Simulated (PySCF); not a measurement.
# S2F2 (Thio-thionyl fluoride) at 6 levels

Aim: a comparison of 6 runs (B3LYP/def2-SVPD, M06-2X/def2-SVPD, M06-L/def2-SVPD, TPSS/def2-SVPD, wB97M-V/def2-SVPD, wB97X/def2-SVPD) of S2F2 (Thio-thionyl fluoride). 

Program for the calculation: PySCF 2.14.0.

3 further runs of the same task are left out: 3 set aside as unsound or not needed.

### Step 1. The system as given

S2F2 has 4 atoms, charge 0, and is taken as a singlet. SMILES: `FS(F)=S`. The shape is that of a PBE0-D4/def2-TZVP optimisation.

Bond lengths: F1–S2 1.606 Å, S2–F3 1.606 Å, S2–S4 1.859 Å. Angles: F1–S2–F3 92.0°, F1–S2–S4 107.9°, F3–S2–S4 107.9°.

### Step 2. A single-point energy at B3LYP/def2-SVPD (run 1)

File input.py:

```python
# Thio-thionyl fluoride
from pyscf import gto, dft

system = gto.M(
    atom='F 0.734930 0.336790 1.199050; S -0.480890 -0.090070 0.240730; F 0.313460 -1.382440 -0.286190; S -0.567510 1.135710 -1.153590',
    charge=0,
    max_memory=1860,
    verbose=3,
    basis='def2-svpd',
)

mf = dft.RKS(system, xc='b3lyp')
mf.grids.level = 5
mf.conv_tol = 1e-10
mf.kernel()
if not mf.converged:
    mf = mf.newton().run(mf.mo_coeff, mf.mo_occ)

e_final = mf.e_tot
print(f'total energy: {e_final:.8f} hartree')
```

Launch:

```console
$ OMP_NUM_THREADS=1 python input.py
```

What it wrote:

```text
converged SCF energy = -995.66675092936
total energy: -995.66675093 hartree
```

It took 16 s on 1 thread of Arm Neoverse V1, shared host; peak memory 0.51 GiB.

### Step 3. A single-point energy at M06-2X/def2-SVPD (run 2)

File run.py:

```python
from pyscf import gto, dft

system = gto.M(
    atom='''
F      1.388816     0.636441     2.265876
S     -0.908750    -0.170208     0.454914
F      0.592354    -2.612433    -0.540821
S     -1.072438     2.146181    -2.179969
''',
    basis='def2-svpd',
    charge=0,
    spin=0,
    verbose=4,
    max_memory=1860,
    unit='bohr',
)

ks = dft.RKS(system)
ks.xc = 'm06-2x'
ks.conv_tol = 1e-10
ks.grids.level = 5
ks.kernel()
if not ks.converged:
    ks = ks.newton().run(ks.mo_coeff, ks.mo_occ)

energy = ks.e_tot
print('E(%s) = %.9f' % ('M06-2X', energy))
```

Launch:

```console
$ OMP_NUM_THREADS=1 python run.py
```

What it wrote:

```text
PySCF version 2.14.0

[... 75 lines left out ...]
converged SCF energy = -995.533035215801
E(M06-2X) = -995.533035216
```

Wall time 32 s (1 thread of Arm Neoverse V1, shared host); peak memory 0.56 GiB.

### Step 4. A single-point energy at M06-L/def2-SVPD (run 3)

File input.xyz:

```xyz
4

F      0.734930     0.336790     1.199050
S     -0.480890    -0.090070     0.240730
F      0.313460    -1.382440    -0.286190
S     -0.567510     1.135710    -1.153590
```

File input.py:

```python
# Thio-thionyl fluoride
from pyscf import gto, dft

molecule = gto.M(
    atom='input.xyz',
    verbose=3,
    max_memory=1860,
    basis='def2-svpd',
)

ks = dft.RKS(molecule, xc='m06-l')
ks.conv_tol = 1e-10
ks.grids.level = 5
ks.kernel()
if not ks.converged:
    ks = ks.newton().run(ks.mo_coeff, ks.mo_occ)

energy = ks.e_tot
print(f'total energy: {energy:.8f} hartree')
```

Launch:

```console
$ OMP_NUM_THREADS=1 python input.py
```

What it wrote:

```text
converged SCF energy = -995.609819743226
total energy: -995.60981974 hartree
```

It took 32 s on 1 thread of Arm Neoverse V1, shared host; peak memory 0.56 GiB.

Runs 4 to 5 aren't shown in full; the table further down has their settings and results.

### Step 5. A single-point energy at wB97X/def2-SVPD (run 6)

input.xyz, as its differences from that of step 4:

```diff
@@ -1,3 +1,3 @@
 4
-
+F2S2
 F      0.734930     0.336790     1.199050
```

File job.py:

```python
from pyscf import gto, dft

mol = gto.Mole()
mol.atom = 'input.xyz'
mol.max_memory = 1860
mol.basis = 'def2-svpd'
mol.verbose = 4
mol.build()

mf = dft.RKS(mol, xc='wb97x')
mf.conv_tol = 1e-10
mf.grids.level = 5
mf.kernel()
if not mf.converged:
    mf = mf.newton().run(mf.mo_coeff, mf.mo_occ)

e_final = mf.e_tot
print('E(%s) = %.9f' % ('WB97X', e_final))
```

Launch:

```console
$ OMP_NUM_THREADS=1 python job.py
```

What it wrote:

```text
PySCF version 2.14.0

[... 75 lines left out ...]
converged SCF energy = -995.581007278345
E(WB97X) = -995.581007278
```

Run time: 24 s. Hardware: 1 thread of Arm Neoverse V1, shared host; peak memory 0.51 GiB.

### Step 6. Overview of the runs

```tsv
run	level	nlc grid	energy (Eh)	dipole moment (D)	HOMO energy (eV)	LUMO energy (eV)	wall time
1	B3LYP/def2-SVPD	–	-995.666751	1.06	-8.05	-2.58	16 s
2	M06-2X/def2-SVPD	–	-995.533035	1.11	-9.40	-1.46	32 s
3	M06-L/def2-SVPD	–	-995.609820	0.95	-7.30	-3.09	32 s
4	TPSS/def2-SVPD	–	-995.703369	0.91	-7.20	-3.18	32 s
5	wB97M-V/def2-SVPD	1	-995.553494	1.08	-10.42	-0.30	71 s
6	wB97X/def2-SVPD	–	-995.581007	1.04	-10.57	-0.25	24 s
```

### Step 7. Results

| quantity | value |
| --- | --- |
| run 6: total energy | -995.58101 Eh |
| run 6: dipole moment | 1.04 D |
| run 6: HOMO energy | -10.57 eV |
| run 6: LUMO energy | -0.25 eV |
| run 6: HOMO–LUMO gap | 10.32 eV |

**Reading.** The dipole moment (its size) runs from 0.91 D (TPSS/def2-SVPD) to 1.11 D (M06-2X/def2-SVPD). The HOMO–LUMO gap runs from 4.03 eV (TPSS/def2-SVPD) to 10.32 eV (wB97X/def2-SVPD). Totals of different functionals can't be ranked against each other. All runs together took 3.4 min, the longest 71 s.
